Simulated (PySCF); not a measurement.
## HOMO energy and vertical ionisation energy

ωB97X-D3(BJ)/ma-def2-TZVP single points (PySCF) on relaxed neutral molecules. The ionisation energy is the difference of two SCF energies at the neutral's structure.

```csv
molecule,−ε(HOMO) / eV,vertical ionisation energy / eV
`CN=P(C)(C)C` (C4H12NP),8.02,7.58
"N,N-dimethylthioformamide, `CN(C)C=S` (C3H7NS)",8.47,8.25
"thiazole, `c1cscn1` (C3H3NS)",9.63,9.52
"oxazole, `c1cocn1` (C3H3NO)",9.69,9.69
"isoxazole, `c1cnoc1` (C3H3NO)",10.22,?
"formamide, `NC=O` (CH3NO)",10.24,10.37
`C#CC(C)=O` (C4H4O),10.49,10.24
"propiolic acid, `C#CC(=O)O` (C3H2O2)",10.99,11.09
`N=C=O` (CHNO),11.34,11.76
```

Fit a straight line to the complete rows and predict the ionisation energy of isoxazole, `c1cnoc1` (C3H3NO).

IE = -1.898 + 1.188·(−ε) (8 points, rms 0.15 eV, correlation 0.994). At 10.22 this gives 10.24 eV; the calculation itself gave 10.21 eV, so the fit is off by 0.03.

(isoxazole) Structures, frequencies and single points took 4.5 min of wall time on 1 thread of Arm Neoverse V1 (shared host), launched as `OMP_NUM_THREADS=1 python redox_run.py task.json out`.
